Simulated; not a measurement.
C4H5F can be A, `FCC1=CC1`, or B, `C=C=CCF`.

Isolated molecules relaxed with PBE0-D4/def2-TZVP; ΔE leaves out vibrations. CCSD(T)/CBS adds triple-zeta CCSD(T) − MP2 to the extrapolated MP2 energy (def2 sets, frozen cores). Functionals use def2-TZVPP. Each species was taken in one conformer, which may not be the lowest.

Q: Which is lower in electronic energy at CCSD(T)/CBS, and by how much? (Best estimate.)

A: Computed: B, by 83.9 kJ/mol.

Q: Give E(B) − E(A) in kJ/mol with HF/def2-TZVPP, r2SCAN-D4, CCSD/def2-TZVPP, PBE0-D4, PBE-D4, MP2/def2-TZVPP, LDA (SPW92). (An estimate is asked.)

A: Computed: HF/def2-TZVPP -95.7, r2SCAN-D4 -85.1, CCSD/def2-TZVPP -84.0, PBE0-D4 -73.8, PBE-D4 -80.4, MP2/def2-TZVPP -71.1, LDA (SPW92) -71.3. None reverses the order clearly.

Q: Does the order hold for the free energy at 298.15 K (harmonic terms from PBE0-D4)? (Estimate.)

A: The calculation gave: Yes: G(B) − G(A) = -86.5 kJ/mol, for one conformer each.

Largest T1 diagnostic: 0.012.

At CCSD(T), def2-SVP lies +9.1 kJ/mol from the extrapolated value and def2-TZVPP −0.5 kJ/mol. In def2-TZVPP, CCSD(T) changes the Hartree–Fock value by +11.3 kJ/mol (the triples alone add −0.3 kJ/mol) and MP2 changes it by +24.5 kJ/mol.

Wall times of runs on species here (10 atoms): PBE-D4/def2-TZVPP single point (2 runs), 1.9 to 2.6 s each; CCSD(T)/def2-TZVPP single point (2 runs), 1.7 to 2.5 min each. They ran on 2 to 4 threads of Arm Neoverse V2 (where recorded). Some hosts were shared, so the times are rough. The program was a development build.
